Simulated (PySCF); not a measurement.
Isomers of C3H3NS, mass 84.999 u with the commonest isotopes. The calculation used PBE0-D3(BJ)/def2-SVP geometry optimisation, gas phase in PySCF. One conformer each, none proved a minimum here; rigid rotors.

Question: Order these by rotational constant B, smallest first.
A. `N#C[C@@H]1CS1`
B. `[N:1]#[C:2][CH2:3][CH:4]=[S:5]` with C2–C3–C4–S5 -135°
C. isothiazole (`c1cnsc1`)
D. `[CH2:1]=[CH:2][S:3][C:4]#[N:5]` with C1–C2–S3–C4 -176°
E. `CC(=S)C#N`
F. thiazole, `C1=CSC=N1`

Answer: B (1690 MHz), D (2293 MHz), A (2710 MHz), E (3226 MHz), F (5503 MHz), C (5821 MHz).

Question: Order these by radius of gyration √(Σ m r²/M), largest first.
A. `C(C#N)(C)=S`
B. `[CH2:1]=[CH:2][S:3][C:4]#[N:5]` with C1–C2–S3–C4 -176°
C. `S1C[C@H]1C#N`
D. thiazole, `c1cscn1`
E. `[N:1]#[C:2][CH2:3][CH:4]=[S:5]` with C2–C3–C4–S5 -135°

Answer: E (1.927 Å), B (1.731 Å), A (1.659 Å), C (1.613 Å), D (1.332 Å).

Question: Order these by rotational constant C, smallest first.
A. `CC(=S)C#N`
B. `N#C[C@@H]1CS1`
C. `[N:1]#[C:2][CH2:3][CH:4]=[S:5]` with C2–C3–C4–S5 -135°
D. thiazole (`c1cscn1`)
E. `[CH2:1]=[CH:2][S:3][C:4]#[N:5]` with C1–C2–S3–C4 -176°

Answer: C (1640 MHz), E (1985 MHz), A (2175 MHz), B (2404 MHz), D (3350 MHz).

```tsv
SMILES	point group	Ia (u·Å²)	Ib (u·Å²)	Ic (u·Å²)	κ	μa (D)	μb (D)	μc (D)
N#C[C@@H]1CS1	C1	45.53	186.48	210.22	-0.93	2.70	2.22	1.00
N#CCC=S	C1	24.18	299.04	308.24	-0.99	1.55	1.98	0.84
c1cscn1	Cs	59.00	91.84	150.84	-0.17	1.25	0.91	0.00
C=CSC#N	near Cs	34.31	220.44	254.64	-0.95	3.76	0.30	0.05
CC(=S)C#N	Cs	78.82	156.65	232.31	-0.50	1.67	2.76	0.00
c1cnsc1	Cs	61.06	86.81	147.88	-0.01	1.03	2.21	0.00
```

Time and hardware: 6 timed runs behind this (PBE0-D3(BJ)/def2-SVP geometry optimisation; inputs of 8 atoms) took 7.3 to 25 s of wall time each (median 13 s), on one thread of Arm Neoverse V1 (where recorded). Some hosts were shared with other jobs, which can slow a run.
